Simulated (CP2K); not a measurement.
# AM1 run of S2F2 (SMILES FS(F)=S)

What is the vertical ionisation energy of S2F2 at AM1? 

The results are computed with CP2K 2026.2.

5 further runs of the same task are left out: 4 that didn't finish, 1 set aside as unsound or not needed.

### Step 1. The system as given

The species is S2F2 (4 atoms), meant as a singlet with charge 0. SMILES: `FS(F)=S`. The shape is that of a PBE0-D4/def2-TZVP optimisation.

Bond lengths: F1–S2 1.606 Å, S2–F3 1.606 Å, S2–S4 1.859 Å. Angles: F1–S2–F3 92.0°, F1–S2–S4 107.9°, F3–S2–S4 107.9°.

### Step 2. A single-point energy at AM1

The input, molecule.xyz:

```xyz
4

F      0.734930     0.336790     1.199050
S     -0.480890    -0.090070     0.240730
F      0.313460    -1.382440    -0.286190
S     -0.567510     1.135710    -1.153590
```

The input, run.inp:

```
&GLOBAL
   PROJECT_NAME run
   RUN_TYPE ENERGY
   PRINT_LEVEL MEDIUM
&END

&FORCE_EVAL
   METHOD Quickstep
   &DFT
      CHARGE 0
      MULTIPLICITY 1
      &QS
         METHOD AM1
         EPS_DEFAULT 1.0E-10
         &SE
            &COULOMB
               CUTOFF [angstrom] 50
               RC_RANGE [angstrom] 0
            &END
            &EXCHANGE
               CUTOFF [angstrom] 50
               RC_RANGE [angstrom] 0
            &END
         &END
      &END
      # cluster boundary conditions
      &POISSON
         PERIODIC NONE
         POISSON_SOLVER ANALYTIC
      &END
      &SCF
         SCF_GUESS ATOMIC
         EPS_SCF 1.0E-07
         MAX_SCF 150
         &DIAGONALIZATION
            ALGORITHM STANDARD
         &END
         &MIXING
            METHOD DIRECT_P_MIXING
            ALPHA 0.4
         &END
      &END
      # extra output
      &PRINT
         &MOMENTS
            PERIODIC F
            REFERENCE COM
            MAX_MOMENT 1
         &END
         &MO ON
            ENERGIES T
            OCCUPATION_NUMBERS T
            NDIGITS 6
            &EACH
               QS_SCF 0
            &END
            ADD_LAST NUMERIC
         &END
         &HIRSHFELD OFF
         &END
      &END
   &END
   &SUBSYS
      &CELL
         ABC [angstrom] 17.3 18.5 18.4
         PERIODIC NONE
      &END
      &TOPOLOGY
         COORD_FILE_NAME molecule.xyz
         COORD_FILE_FORMAT XYZ
         &CENTER_COORDINATES
         &END
      &END
   &END
&END
```

Run with:

```
OMP_NUM_THREADS=1 cp2k.psmp run.inp > run.out
```

Standard output:

```text
CP2K| version string:                                       CP2K version 2026.2
 CP2K| Input file name                                                   run.inp

 GLOBAL| Basis set file name                                           BASIS_SET
 GLOBAL| Potential file name                                           POTENTIAL
 GLOBAL| Coordinate file name                                       molecule.xyz
 GLOBAL| Method name                                                        CP2K
 GLOBAL| Project name                                                        run
 GLOBAL| Run type                                                         ENERGY
 GLOBAL| FFT library                                                       FFTW3
 GLOBAL| Diagonalization library                                       ScaLAPACK
 GLOBAL| Global print level                                               MEDIUM
 GLOBAL| Total number of message passing processes                             1
 GLOBAL| Number of threads for this process                                    1
 GLOBAL| CPU model name                                                  UNKNOWN

 CELL| Volume [angstrom^3]:                                          5888.920000
 CELL| Vector a [angstrom]:      17.300     0.000     0.000   |a| =    17.300000
 CELL| Vector b [angstrom]:       0.000    18.500     0.000   |b| =    18.500000
 CELL| Vector c [angstrom]:       0.000     0.000    18.400   |c| =    18.400000
 CELL| Angle (b,c), alpha [degree]:                                    90.000000
 CELL| Angle (a,c), beta  [degree]:                                    90.000000
 CELL| Angle (a,b), gamma [degree]:                                    90.000000
 CELL| Numerically orthorhombic:                                             YES
 CELL| Periodicity                                                          NONE

 GENERATE|  Preliminary Number of Bonds generated:                             0
 GENERATE|  Achieved consistency in connectivity generation.

                                   2008 - 2015

 SEMIEMPIRICAL|                             Coulomb Integral cutoff/taper values
 SEMIEMPIRICAL| Cutoff [a.u.]                                             94.486
 SEMIEMPIRICAL| Taper  [a.u.]                                             94.486
 SEMIEMPIRICAL| Range  [a.u.]                                              0.000

 SEMIEMPIRICAL|                            Exchange Integral cutoff/taper values
 SEMIEMPIRICAL| Cutoff [a.u.]                                             94.486
 SEMIEMPIRICAL| Taper  [a.u.]                                             94.486
 SEMIEMPIRICAL| Range  [a.u.]                                              0.000

 ATOMIC KIND INFORMATION

  1. Atomic kind: F                                     Number of atoms:       2

     Orbital Basis Set                                           Fluorine_STO-6G

       Number of orbital shell sets:                                           2
       Number of orbital shells:                                               2
       Number of primitive Cartesian functions:                               12
       Number of Cartesian basis functions:                                    4
       Number of spherical basis functions:                                    4
       Norm type:                                                              2

     AE Potential information for                                       Fluorine
       Gaussian exponent of the core charge distribution:               3.858025
       Electronic configuration (s p d ...):                       2   5   0   0

  2. Atomic kind: S                                     Number of atoms:       2

     Orbital Basis Set                                             Sulfur_STO-6G

       Number of orbital shell sets:                                           2
       Number of orbital shells:                                               2
       Number of primitive Cartesian functions:                               12
       Number of Cartesian basis functions:                                    4
       Number of spherical basis functions:                                    4
       Norm type:                                                              2

     AE Potential information for                                         Sulfur
       Gaussian exponent of the core charge distribution:               1.922338
       Electronic configuration (s p d ...):                       2   4   0   0

 MOLECULE KIND INFORMATION

 All atoms are their own molecule, skipping detailed information

 TOTAL NUMBERS AND MAXIMUM NUMBERS

  Total number of            - Atomic kinds:                                   2
                             - Atoms:                                          4
                             - Shell sets:                                     8
                             - Shells:                                         8
                             - Primitive Cartesian functions:                 48
                             - Cartesian basis functions:                     16
                             - Spherical basis functions:                     16

  Maximum angular momentum of the orbital basis functions:                     1

 MODULE QUICKSTEP: ATOMIC COORDINATES IN ANGSTROM

   Atom Kind Element         X             Y             Z       Z(eff)     Mass
      1    1 F     9      9.301220      9.710155     10.376320   7.0000  18.9984
      2    2 S    16      8.085400      9.283295      9.418000   6.0000  32.0650
      3    1 F     9      8.879750      7.990925      8.891080   7.0000  18.9984
      4    2 S    16      7.998780     10.509075      8.023680   6.0000  32.0650

 SCF PARAMETERS         Density guess:                                    ATOMIC
                        --------------------------------------------------------
                        max_scf:                                             150
                        max_scf_history:                                       0
                        max_diis:                                              4
                        --------------------------------------------------------
                        eps_scf:                                        1.00E-07
                        eps_scf_history:                                0.00E+00
                        eps_diis:                                       1.00E-01
                        eps_eigval:                                     1.00E-05
                        --------------------------------------------------------
                        level_shift [a.u.]:                             0.000000
                        --------------------------------------------------------
                        Mixing method:                           DIRECT_P_MIXING
                        --------------------------------------------------------
                        No outer SCF

 PW_GRID| Information for grid number                                          1
 PW_GRID| Cutoff [a.u.]                                                      1.0
 PW_GRID| spherical cutoff:                                                   NO
 PW_GRID|   Bounds   1             -7       7                Points:          15
 PW_GRID|   Bounds   2             -7       7                Points:          15
 PW_GRID|   Bounds   3             -7       7                Points:          15
 PW_GRID| Volume element (a.u.^3)   11.77         Volume (a.u.^3)     39740.4025
 PW_GRID| Grid span                                                    FULLSPACE

 POISSON| Solver                                                        ANALYTIC
 POISSON| Periodicity                                                       NONE

 Extrapolation method: initial_guess

 Number of electrons:                                                         26
 Number of occupied orbitals:                                                 13
 Number of molecular orbitals:                                                13

 Number of orbital functions:                                                 16
 Number of independent orbital functions:                                     16

 SCF WAVEFUNCTION OPTIMIZATION

  Step     Update method      Time    Convergence         Total energy    Change
  ------------------------------------------------------------------------------
     1 P_Mix/Diag. 0.40E+00    0.0     0.76668464       -47.3603416757 -4.74E+01
     2 P_Mix/Diag. 0.40E+00    0.0     0.42822543       -48.2496730524 -8.89E-01
     3 P_Mix/Diag. 0.40E+00    0.0     0.25442533       -48.8675299036 -6.18E-01
     4 P_Mix/Diag. 0.40E+00    0.0     0.15162082       -49.2705377796 -4.03E-01
     5 P_Mix/Diag. 0.40E+00    0.0     0.09051957       -49.5248228639 -2.54E-01
     6 DIIS/Diag.  0.48E-02    0.0     0.07444990       -49.6823265733 -1.58E-01
     7 DIIS/Diag.  0.12E-02    0.0     0.01127978       -49.9281934071 -2.46E-01
     8 DIIS/Diag.  0.16E-02    0.0     0.02344439       -49.9281496365  4.38E-05
     9 DIIS/Diag.  0.30E-02    0.0     0.02088091       -49.9280666416  8.30E-05
    10 DIIS/Diag.  0.10E-02    0.0     0.00557529       -49.9281920796 -1.25E-04
    11 DIIS/Diag.  0.16E-03    0.0     0.00136475       -49.9282105896 -1.85E-05
    12 DIIS/Diag.  0.63E-04    0.0     0.00055234       -49.9282112847 -6.95E-07
    13 DIIS/Diag.  0.21E-04    0.0     0.00017902       -49.9282113834 -9.87E-08
    14 DIIS/Diag.  0.89E-05    0.0     0.00004486       -49.9282113964 -1.30E-08
    15 DIIS/Diag.  0.32E-05    0.0     0.00001793       -49.9282113984 -2.03E-09
    16 DIIS/Diag.  0.13E-05    0.0     0.00000472       -49.9282113987 -2.60E-10
    17 DIIS/Diag.  0.19E-06    0.0     0.00000156       -49.9282113987 -2.53E-11
    18 DIIS/Diag.  0.51E-07    0.0     0.00000009       -49.9282113987 -1.29E-12

  *** SCF run converged in    18 steps ***

  Core-core repulsion energy [eV]:                           1574.45924197952922
  Core Hamiltonian energy [eV]:                             -2283.32054003342864
  Two-electron integral energy [eV]:                        -1299.50885517545430
  Electronic energy [eV]:                                   -2933.07496762115579

  Total energy [eV]:                                        -1358.61572564162680

  Atomic reference energy [eV]:                              1355.44260031508907
  Heat of formation [kcal/mol]:                               -73.17401416679269

 MO| EIGENVALUES AND OCCUPATION NUMBERS
 MO|
 MO|  Index      Eigenvalue [a.u.]        Eigenvalue [eV]             Occupation
 MO|      1              -1.833766             -49.899322               2.000000
 MO|      2              -1.809025             -49.226062               2.000000
 MO|      3              -0.871347             -23.710548               2.000000
 MO|      4              -0.775624             -21.105813               2.000000
 MO|      5              -0.712305             -19.382797               2.000000
 MO|      6              -0.658353             -17.914691               2.000000
 MO|      7              -0.604659             -16.453596               2.000000
 MO|      8              -0.595773             -16.211795               2.000000
 MO|      9              -0.578450             -15.740412               2.000000
 MO|     10              -0.525766             -14.306816               2.000000
 MO|     11              -0.447486             -12.176720               2.000000
 MO|     12              -0.395004             -10.748617               2.000000
 MO|     13              -0.380127             -10.343782               2.000000
 MO| Sum:                                                              26.000000
 MO| E(Fermi):           -0.380127 a.u.        -10.343782 eV

 POPULATION ANALYSIS

  # Atom   Element   Kind        Atomic population                    Net charge
       1      F         1                 7.368122                     -0.368122
       3      F         1                 7.368123                     -0.368123
       2      S         2                 4.589784                      1.410216
       4      S         2                 6.673970                     -0.673970
 # Total charge                          26.000000                     -0.000000

 SE_DIPOLE| Dipole type                                             non-periodic
 SE_DIPOLE| Moment [a.u.]           0.72506814       0.99126021      -1.35322266
 SE_DIPOLE| Moment [Debye]          1.84293922       2.51953190      -3.43954860
 SE_DIPOLE| Derivative [a.u.]       0.00000000       0.00000000       0.00000000

 ENERGY| Total FORCE_EVAL ( QS ) energy [hartree]            -49.928211398711447

 MEMORY| Estimated peak process memory [MiB]                                 138

 -------------------------------------------------------------------------------
 ----                             MULTIGRID INFO                            ----
 -------------------------------------------------------------------------------
 total grid count     :           600              cutoff [a.u.]            1.00

 -------------------------------------------------------------------------------
 -                                                                             -
 -                                T I M I N G                                  -
 -                                                                             -
 -------------------------------------------------------------------------------
 SUBROUTINE                       CALLS  ASD         SELF TIME        TOTAL TIME
                                MAXIMUM       AVERAGE  MAXIMUM  AVERAGE  MAXIMUM
 CP2K                                 1  1.0    0.002    0.002    0.020    0.020
 qs_energies                          1  2.0    0.000    0.000    0.014    0.014
 scf_env_do_scf                       1  3.0    0.000    0.000    0.013    0.013
 scf_env_do_scf_inner_loop           18  4.0    0.000    0.000    0.013    0.013
 qs_scf_new_mos                      18  5.0    0.000    0.000    0.009    0.009
 calculate_dm_sparse                 18  6.0    0.000    0.000    0.005    0.005
 cp_dbcsr_plus_fm_fm_t               18  7.0    0.000    0.000    0.005    0.005
 dbcsr_multiply_generic              18  8.0    0.000    0.000    0.004    0.004
 qs_ks_update_qs_env                 18  5.0    0.000    0.000    0.003    0.003
 rebuild_ks_matrix                   18  6.0    0.000    0.000    0.003    0.003
 build_se_fock_matrix                18  7.0    0.000    0.000    0.003    0.003
 build_fock_matrix_coulomb           18  8.0    0.000    0.000    0.002    0.002
 qs_init_subsys                       1  2.0    0.000    0.000    0.002    0.002
 make_m2s                            36  9.0    0.000    0.000    0.002    0.002
 qs_diis_b_step                      17  6.0    0.000    0.000    0.001    0.001
 -------------------------------------------------------------------------------

 -------------------------------------------------------------------------------
```

Run time: 0.2 s. Hardware: 1 thread of Arm Neoverse V2, shared host.

[end of part 1 of 2]
